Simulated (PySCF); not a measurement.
A species of formula C4H9OP has this rotational fingerprint, computed with B3LYP/def2-SVPD in PySCF (dipole) on a GFN2-xTB geometry, gas phase:

| Quantity | Value |
| --- | --- |
| Rotational constants | A = 5205, B = 1817, C = 1499 MHz |
| Dipole components | \|μa\| = 0.26 D, \|μb\| = 0.57 D, \|μc\| = 0.20 D |
| Inertial defect | -38.13 u·Å² |
| κ | -0.83 |

**Question.** Which structure is it? (One computed conformer of each.)
A. `[CH2:1]=[CH:2][PH:3][CH2:4][O:5][CH3:6]` with C1–C2–P3–C4 120°, C2–P3–C4–O5 -55°, P3–C4–O5–C6 -179°
B. `[CH2:1]=[CH:2][P:3]([CH3:4])([CH3:5])=[O:6]` with C1–C2–P3–C4 125°
C. `[OH:1][CH2:2][PH:3][CH:4]1[CH2:5][CH2:6]1` with H–O1–C2–P3 -60°, O1–C2–P3–C4 -72°, C2–P3–C4–C5 102°

**Answer.** C. It is OCPC1CC1, an asymmetric top, point group C1. The candidates at the same level (rigid rotor, commonest isotopes):

```json
{"SMILES": "OCPC1CC1", "A (MHz)": "5205", "B (MHz)": "1817", "C (MHz)": "1499", "μa (D)": "0.26", "μb (D)": "0.57", "μc (D)": "0.20", "Δ (u·Å²)": "-38.13", "point group": "C1", "rotor": "asymmetric top"}
{"SMILES": "C=CPCOC", "A (MHz)": "4545", "B (MHz)": "1752", "C (MHz)": "1378", "μa (D)": "1.58", "μb (D)": "0.41", "μc (D)": "0.58", "Δ (u·Å²)": "-32.95", "point group": "C1", "rotor": "asymmetric top"}
{"SMILES": "C=CP(C)(C)=O", "A (MHz)": "3737", "B (MHz)": "2252", "C (MHz)": "2199", "μa (D)": "0.12", "μb (D)": "0.00", "μc (D)": "4.07", "Δ (u·Å²)": "-129.82", "point group": "Cs", "rotor": "near-prolate asymmetric top"}
```

`C=CPCOC` has A 13 % too low; `C=CP(C)(C)=O` has C 47 % too high. No structure here is proved a minimum.

Run times: 3 timed runs behind this (TDDFT B3LYP/def2-SVPD; inputs of 15 atoms) took 27 to 70 s of wall time each, on one thread of Arm Neoverse V2 (where recorded). Some hosts were shared with other jobs, which can slow a run.
